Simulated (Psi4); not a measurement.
# [CHO2]− (formate(1-)) at B3LYP/cc-pwCVTZ (sweep point 5)

Aim: the vertical ionisation energy of [CHO2]− (formate(1-)) at B3LYP/cc-pwCVTZ (sweep point 5), from 2 runs. 

The calculation is run with Psi4 1.11.

## (1) The structure to begin with

[CHO2]− has 4 atoms, charge -1, and is taken as a singlet. SMILES: `O=C[O-]`. The coordinates come from a PBE0-D4/def2-TZVPD relaxation.

Bond lengths: O1–C2 1.246 Å, C2–O3 1.246 Å, C2–H4 1.139 Å. Angles: O1–C2–O3 130.4°, O1–C2–H4 114.8°, O3–C2–H4 114.8°.

## (2) The energy at B3LYP/cc-pwCVTZ (sweep point 5)

Contents of calc.in:

```
memory 1.6 GB

molecule {
  -1 1
  O     -1.183780     0.021190     0.418310
  C     -0.008510    -0.020630     0.007780
  O      0.790720    -0.973690    -0.058790
  H      0.401570     0.973130    -0.367300
  symmetry c1
}

set {
  puream true
  scf_type pk
  dft_radial_points 99
  dft_spherical_points 590
}

e, wfn = energy("b3lyp/cc-pwCVTZ", return_wfn=True)
```

Command:

```bash
$ psi4 -n 1 calc.in calc.out
```

calc.out:

```text
[...]
  Running in c1 symmetry.
[...]
  Nuclear repulsion =   62.760027848885883
[...]
  Multiplicity = 1
[...]
  Nalpha       = 12
  Nbeta        = 12
[...]
    Number of basis functions: 143
[...]
   @RKS iter   1:  -188.97855020097694   -3.13350e-01   6.21209e-03 ADIIS/DIIS
[...]
   @RKS iter   7:  -189.27540274280486   -7.09998e-07   8.99827e-07 DIIS
[...]
    Orbital Energies [Eh]
    ---------------------
    Doubly Occupied:
       1A    -18.840434     2A    -18.840386     3A    -10.030425
       4A     -0.799254     5A     -0.717223     6A     -0.319709
       7A     -0.216774     8A     -0.183337     9A     -0.169774
      10A     -0.033093    11A     -0.021043    12A     -0.015776
[...]
  @RKS Final Energy:  -189.27540274280486
   => Energetics <=
    Nuclear Repulsion Energy =             62.7600278488858834
    One-Electron Energy =                -390.1924830752531648
    Two-Electron Energy =                 156.9547032440073053
    DFT Exchange-Correlation Energy =     -18.7976507604448919
    Empirical Dispersion Energy =           0.0000000000000000
    VV10 Nonlocal Energy =                  0.0000000000000000
    Total Energy =                       -189.2754027428048573
[...]
 Multipole Moments:
 ------------------------------------------------------------------------------------
     Multipole            Electronic (a.u.)      Nuclear  (a.u.)        Total (a.u.)
 ------------------------------------------------------------------------------------
 L = 1.  Multiply by 2.5417464519 to convert [e a0] to [Debye]
 Dipole X            :         -0.3688515            0.5005258            0.1316743
 Dipole Y            :         -0.8934889            1.2129304            0.3194415
 Dipole Z            :          0.3372872           -0.4578112           -0.1205240
 Magnitude           :                                                    0.3659331
[...]
```

Run time: 12 s. Hardware: 1 thread of Intel Xeon 6975P-C (Granite Rapids), shared host; peak memory 1.1 GiB.

## (3) Doublet neutral CHO2 at the same level

Contents of job.in:

```
memory 1600 mb

molecule {
  0 2
  O     -1.183780     0.021190     0.418310
  C     -0.008510    -0.020630     0.007780
  O      0.790720    -0.973690    -0.058790
  H      0.401570     0.973130    -0.367300
  symmetry c1
}

set {
  basis                cc-pwCVTZ
  reference            uks
  puream               true
  scf_type             pk
  dft_radial_points    99
  dft_spherical_points 590
  maxiter              100
}

e, wfn = energy("b3lyp", return_wfn=True)
```

Command:

```bash
$ psi4 -n 1 job.in job.out
```

job.out:

```text
[...]
  Running in c1 symmetry.
[...]
  Nuclear repulsion =   62.760027848885883
[...]
  Multiplicity = 2
[...]
  Nalpha       = 12
  Nbeta        = 11
[...]
    Number of basis functions: 143
[...]
   @UKS iter   1:  -189.02577510632955   -3.60575e-01   4.15051e-03 DIIS/ADIIS
[...]
   @UKS iter   9:  -189.15075588745012   -1.14043e-07   7.12087e-07 DIIS
[...]
   @S^2 Observed:                7.567423412E-01
[...]
    Orbital Energies [Eh]
    ---------------------
    Alpha Occupied:
       1A    -19.196702     2A    -19.196688     3A    -10.346117
       4A     -1.137978     5A     -1.060695     6A     -0.650737
       7A     -0.538243     8A     -0.512295     9A     -0.482937
      10A     -0.364781    11A     -0.364304    12A     -0.355632
    Alpha Virtual:
      13A     -0.028608    14A      0.037191    15A      0.139421
      16A      0.170614    17A      0.256371    18A      0.321620
      19A      0.361199    20A      0.411711    21A      0.461502
      22A      0.473217    23A      0.501681    24A      0.546877
      25A      0.584689    26A      0.641446    27A      0.651921
[...]
  @UKS Final Energy:  -189.15075588745012
   => Energetics <=
    Nuclear Repulsion Energy =             62.7600278488858834
    One-Electron Energy =                -382.7055040464417743
    Two-Electron Energy =                 149.2967435074775153
    DFT Exchange-Correlation Energy =     -18.5020231973717486
    Empirical Dispersion Energy =           0.0000000000000000
    VV10 Nonlocal Energy =                  0.0000000000000000
    Total Energy =                       -189.1507558874501171
[...]
 Multipole Moments:
 ------------------------------------------------------------------------------------
     Multipole            Electronic (a.u.)      Nuclear  (a.u.)        Total (a.u.)
 ------------------------------------------------------------------------------------
 L = 1.  Multiply by 2.5417464519 to convert [e a0] to [Debye]
 Dipole X            :         -0.2161893            0.5005258            0.2843365
 Dipole Y            :         -0.5237445            1.2129304            0.6891859
 Dipole Z            :          0.1976997           -0.4578112           -0.2601115
 Magnitude           :                                                    0.7896091
[...]
```

Wall time 18 s (1 thread of Intel Xeon 6975P-C (Granite Rapids), shared host); peak memory 1.1 GiB.

## (4) Results

Level: B3LYP/cc-pwCVTZ (sweep point 5).

| quantity | value |
| --- | --- |
| singlet [CHO2]−: total energy | -189.27540 Eh |
| singlet [CHO2]−: HOMO energy | -0.43 eV |
| singlet [CHO2]−: LUMO energy | 7.20 eV |
| singlet [CHO2]−: HOMO–LUMO gap (to an unbound level, set by the basis) | 7.62 eV |
| doublet neutral CHO2: total energy | -189.15076 Eh |
| doublet neutral CHO2: dipole moment | 2.01 D |
| doublet neutral CHO2: HOMO energy (highest over α and β) | -8.30 eV |
| doublet neutral CHO2: LUMO energy (lowest over α and β) | -6.40 eV |
| doublet neutral CHO2: ⟨S²⟩ | 0.757 |
| vertical detachment energy (to the doublet neutral) | 3.392 eV |

**Reading.** The vertical ionisation energy comes to 3.39 eV (327 kJ/mol). −ε(HOMO) before ionisation, 0.43 eV, is 2.96 eV below this ionisation energy.
